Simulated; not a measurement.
The input, for the program:

```yaml
crystal:
  periodic: [false, false, false]
  atoms:
    - {symbol: Si, position_ang: [0.000000, 0.000000, 0.000000]}
    - {symbol: Si, position_ang: [0.000000, 0.000000, 3.720000]}
basis:
  gaussian: {orbitals: cc-pVDZ}
hamiltonian: {pseudopotentials: {relativity: none}}
correlation: {method: fic_mrcisd_q, electrons: outside_noble_gas, active_space: {window: {electrons: 4, orbitals: 2}}}
scf: {lower_state_search: off}
```

```sh
$ dft run in.yaml --threads 1 --pin off --events-out ev --progress --plain --max-ram 2393MiB
```

(1) Roughly how long does this take on 1 thread of Arm Neoverse V1, shared host, and how much host memory?

```
these checks for a lower state are left out or cut short: stability, starts, cluster_reference, orbital_swaps, neighbouring_geometries, increment
372 factors; integrals over basis functions are off by at most 4.5e-4 eV
mean field evaluation 1: about -15716.0968 eV, gradient 3.6e0 eV
mean field evaluation 2: about -15716.0985 eV, gradient 3.5e0 eV
mean field evaluation 4: about -15716.2273 eV, gradient 3.0e-1 eV
mean field evaluation 8: about -15716.2282 eV, gradient 4.4e-3 eV
mean field evaluation 16: about -15716.2282 eV, gradient 9.0e-7 eV
mean field -15716.22816291 eV, -577.5607321450 hartree, gradient 5.6e-7 eV, S^2 0.000000; 0 other end points of the search recorded, 0 dependent functions left out
reference -15716.22816291 eV, -577.5607321450 hartree; 14, 14 occupied and 22, 22 virtual orbitals, 372 factors
state -15717.05880771 eV, -577.5912577784 hartree
contracted CI cycle   1: correlation 0.00000000 eV, 0.0000000000 hartree, residual 1.12e1 eV
contracted CI cycle   2: correlation -3.81753557 eV, -0.1402918446 hartree, residual 2.05e0 eV
contracted CI cycle   3: correlation -4.00715195 eV, -0.1472601180 hartree, residual 9.80e-1 eV
contracted CI cycle   4: correlation -4.07468753 eV, -0.1497420047 hartree, residual 9.01e-1 eV
contracted CI cycle   5: correlation -4.15451229 eV, -0.1526755105 hartree, residual 8.32e-1 eV
...
contracted CI cycle  18: correlation -4.21129318 eV, -0.1547621698 hartree, residual 6.83e-4 eV
contracted CI cycle  19: correlation -4.21129320 eV, -0.1547621704 hartree, residual 3.07e-4 eV
contracted CI cycle  20: correlation -4.21129320 eV, -0.1547621706 hartree, residual 1.83e-4 eV
contracted CI cycle  21: correlation -4.21129320 eV, -0.1547621706 hartree, residual 1.36e-4 eV
contracted CI cycle  22: correlation -4.21129320 eV, -0.1547621707 hartree, residual 9.46e-5 eV
contracted CI cycle  23: correlation -4.21129320 eV, -0.1547621707 hartree, residual 6.15e-5 eV
contracted CI cycle  24: correlation -4.21129320 eV, -0.1547621707 hartree, residual 3.92e-5 eV
contracted CI cycle  25: correlation -4.21129320 eV, -0.1547621707 hartree, residual 1.77e-5 eV
contracted CI cycle  26: correlation -4.21129320 eV, -0.1547621707 hartree, residual 1.21e-5 eV
contracted CI cycle  27: correlation -4.21129320 eV, -0.1547621707 hartree, residual 6.45e-6 eV
state -15717.05880771 eV, -577.5912577784 hartree; corrected -15723.09693991 eV, -577.8131550438 hartree
WARN: 2 active orbitals are nearly empty or full. The corrections depend on them more than the energy does, and are more stable in an active space without them
Total energy: -15723.09693991 eV, -577.8131550438 hartree
Checks for a lower state left out: stability, starts, cluster_reference, orbital_swaps, neighbouring_geometries, increment
```

Natural occupations: 2.0000 2.0000.

## Answers

(1) 0.72 s wall and 0.19 GiB.
